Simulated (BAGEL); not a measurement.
# SClO2F (sulfuryl chloride fluoride): B3LYP/6-31G(d) (density fitting with cc-pvqz-jkfit, spherical functions)

What is the energy change on altering one bond length of SClO2F (sulfuryl chloride fluoride) at B3LYP/6-31G* (density fitting with cc-pvqz-jkfit, spherical functions)? 

The calculation is run with BAGEL 1.2.2.

## 1. Starting point

SClO2F has 5 atoms, charge 0, and is taken as a singlet. SMILES: `O=S(=O)(F)Cl`. The shape is that of a PBE0-D4/def2-TZVP optimisation.

Bond lengths: O1–S2 1.410 Å, S2–O3 1.410 Å, S2–F4 1.551 Å, S2–Cl5 1.994 Å. Angles: O1–S2–O3 123.8°, O1–S2–F4 107.1°, O1–S2–Cl5 108.9°, O3–S2–F4 107.1°, O3–S2–Cl5 108.9°, F4–S2–Cl5 97.8°.

## 2. A single-point energy at B3LYP/6-31G(d) (density fitting with cc-pvqz-jkfit, spherical functions)

Input file dft.json:

```json
{ "bagel": [

{
  "title": "molecule",
  "basis": "6-31gs.json",
  "df_basis": "cc-pvqz-jkfit",
  "angstrom": true,
  "geometry": [
    { "atom": "O", "xyz": [   -0.123540,   -0.162690,    1.503010 ] },
    { "atom": "S", "xyz": [    0.100210,   -0.145140,    0.111160 ] },
    { "atom": "O", "xyz": [    1.158000,   -0.828940,   -0.522160 ] },
    { "atom": "F", "xyz": [   -1.214690,   -0.608760,   -0.568390 ] },
    { "atom": "Cl", "xyz": [    0.080010,    1.745540,   -0.523620 ] }
  ]
},
{
  "title": "ks",
  "xc_func": "b3lyp"
},
{
  "title": "print",
  "file": "orbitals.molden",
  "orbitals": true
}

]}
```

The basis set 6-31G* is read from a file made from the Basis Set Exchange's data (not shown).

Started as:

```
$ BAGEL_NUM_THREADS=1 BAGEL dft.json > dft.out
```

Output:

```text
* using 1 threads per process

  ===============================================================
  ===============================================================

  *** Geometry ***

  { "atom" : "O", "xyz" : [     -0.233457,     -0.307440,      2.840277 ] },
  { "atom" : "S", "xyz" : [      0.189369,     -0.274275,      0.210062 ] },
  { "atom" : "O", "xyz" : [      2.188303,     -1.566470,     -0.986739 ] },
  { "atom" : "F", "xyz" : [     -2.295431,     -1.150390,     -1.074101 ] },
  { "atom" : "Cl", "xyz" : [      0.151197,      3.298593,     -0.989498 ] },

  Number of auxiliary basis functions:      614

  Since a DF basis is specified, we compute 2- and 3-index integrals:
    o Being stored without compression. Storage requirement is 0.030 GB

  Number of basis functions:       78
  Number of electrons      :       58

    * METHOD: MOLECULE                             0.41

  *** Kohn-Sham DFT ***

    * Removing 9674 points whose weight is below 1.00e-10
    * Grid points: 64856

  === Nuclear Repulsion ===
   344.6736438269

       - DIIS with orbital gradients will be used.

  === KS iteration (b3lyp / 6-31gs.json) ===
      0      -1053.27109785          0.14968055           0.33
      1      -1012.96644092          0.24324561           0.30
      2      -1027.62534248          0.17800888           0.29
      3      -1074.67837819          0.15868245           0.29
      4      -1106.01794959          0.07688938           0.30
      5      -1095.07576293          0.12030619           0.30
      6      -1106.15383276          0.06758740           0.30
      7      -1103.97844476          0.08574129           0.29
      8      -1104.76885038          0.09075989           0.29
      9      -1108.52313225          0.00781334           0.30
     10      -1108.50169571          0.00878831           0.30
     11      -1108.57429390          0.00078199           0.29
     12      -1108.57455557          0.00022144           0.29
     13      -1108.57458274          0.00002501           0.29
     14      -1108.57458295          0.00001555           0.29
     15      -1108.57458303          0.00000753           0.30
     16      -1108.57458305          0.00000240           0.29
     17      -1108.57458306          0.00000135           0.31
     18      -1108.57458306          0.00000026           0.31
     19      -1108.57458306          0.00000019           0.29
     20      -1108.57458306          0.00000008           0.29
     21      -1108.57458306          0.00000001           0.29
    * SCF iteration converged.

    * Permanent dipole moment:
           (    0.269852,    -0.379746,     0.295716) a.u.

    * METHOD: KS                                   6.83

    * METHOD: PRINT                                0.02

  ===============================================================
```

It took 7.5 s on 1 thread of Arm Neoverse V1, shared host; peak memory 0.3 GiB.

## 3. The distorted shape, same level

Input file input.json:

```json
{ "bagel" : [

{
  "title" : "molecule",
  "basis" : "6-31gs.json",
  "df_basis" : "cc-pvqz-jkfit",
  "angstrom" : true,
  "geometry" : [
    { "atom" : "O", "xyz" : [    0.533872,    0.069107,    1.842765 ] },
    { "atom" : "S", "xyz" : [    0.757622,    0.086657,    0.450915 ] },
    { "atom" : "O", "xyz" : [    1.815412,   -0.597143,   -0.182405 ] },
    { "atom" : "F", "xyz" : [   -1.214690,   -0.608760,   -0.568390 ] },
    { "atom" : "Cl", "xyz" : [    0.737422,    1.977337,   -0.183865 ] }
  ]
},
{
  "title" : "ks",
  "xc_func" : "b3lyp"
},
{
  "title" : "print",
  "file" : "orbitals.molden",
  "orbitals" : true
}

]}
```

The basis set 6-31G* is read from a file made from the Basis Set Exchange's data (not shown).

Started as:

```
$ BAGEL_NUM_THREADS=1 BAGEL input.json > input.out
```

Output:

```text
* using 1 threads per process

  ===============================================================
  ===============================================================

  *** Geometry ***

  { "atom" : "O", "xyz" : [      1.008872,      0.130593,      3.482321 ] },
  { "atom" : "S", "xyz" : [      1.431698,      0.163758,      0.852106 ] },
  { "atom" : "O", "xyz" : [      3.430631,     -1.128437,     -0.344695 ] },
  { "atom" : "F", "xyz" : [     -2.295431,     -1.150390,     -1.074101 ] },
  { "atom" : "Cl", "xyz" : [      1.393526,      3.736625,     -0.347454 ] },

  Number of auxiliary basis functions:      614

  Since a DF basis is specified, we compute 2- and 3-index integrals:
    o Being stored without compression. Storage requirement is 0.030 GB

  Number of basis functions:       78
  Number of electrons      :       58

    * METHOD: MOLECULE                             0.40

  *** Kohn-Sham DFT ***

    * Removing 8844 points whose weight is below 1.00e-10
    * Grid points: 65686

  === Nuclear Repulsion ===
   315.9553645584

       - DIIS with orbital gradients will be used.

  === KS iteration (b3lyp / 6-31gs.json) ===
      0      -1039.14973056          0.13862478           0.32
      1       -894.01753821          0.19203264           0.32
      2      -1042.23872520          0.15077901           0.29
      3      -1078.04997105          0.10984716           0.29
      4      -1101.49892732          0.09353445           0.29
      5      -1106.20123481          0.05429949           0.30
      6      -1107.36421799          0.04128706           0.30
      7      -1107.78943178          0.03216831           0.30
      8      -1107.93920033          0.02806216           0.30
      9      -1106.73086160          0.04792751           0.31
     10      -1108.42547404          0.01033064           0.32
     11      -1108.40609003          0.01084926           0.30
     12      -1108.47811198          0.00272290           0.30
     13      -1108.47016847          0.00479642           0.30
     14      -1108.48149672          0.00074010           0.29
     15      -1108.48193307          0.00006356           0.29
     16      -1108.48193158          0.00008527           0.30
     17      -1108.48193644          0.00000600           0.29
     18      -1108.48193645          0.00000502           0.29
     19      -1108.48193647          0.00000173           0.29
     20      -1108.48193647          0.00000044           0.29
     21      -1108.48193647          0.00000040           0.29
     22      -1108.48193647          0.00000011           0.29
     23      -1108.48193647          0.00000012           0.29
     24      -1108.48193647          0.00000002           0.30
     25      -1108.48193647          0.00000002           0.31
     26      -1108.48193647          0.00000001           0.30
    * SCF iteration converged.

    * Permanent dipole moment:
           (   -0.762300,    -0.866197,    -0.197405) a.u.

    * METHOD: KS                                   8.38

    * METHOD: PRINT                                0.02

  ===============================================================
```

Run time: 9 s. Hardware: 1 thread of Arm Neoverse V1, shared host; peak memory 0.3 GiB.

## 4. Summary of results

Level: B3LYP/6-31G* (density fitting with cc-pvqz-jkfit, spherical functions).

| quantity | value |
| --- | --- |
| first shape: total energy | -1108.57458 Eh |
| first shape: dipole moment | 1.40 D |
| first shape: HOMO energy | -9.58 eV |
| first shape: LUMO energy | -2.24 eV |
| first shape: HOMO–LUMO gap | 7.35 eV |
| distorted shape: total energy | -1108.48194 Eh |
| distorted shape: dipole moment | 2.98 D |
| distorted shape: HOMO energy | -9.35 eV |
| distorted shape: LUMO energy | -5.55 eV |
| distorted shape: HOMO–LUMO gap | 3.79 eV |
| energy change with the S2–F4 bond stretched from 1.551 to 2.326 Å | 2.521 eV |

What this shows: With the S2–F4 bond stretched from 1.551 to 2.326 Å the energy rises by 2.52 eV (58 kcal/mol). The first shape isn't relaxed at this level, so the change isn't measured from a minimum. A restricted reference can't describe the breaking bond well at this length.
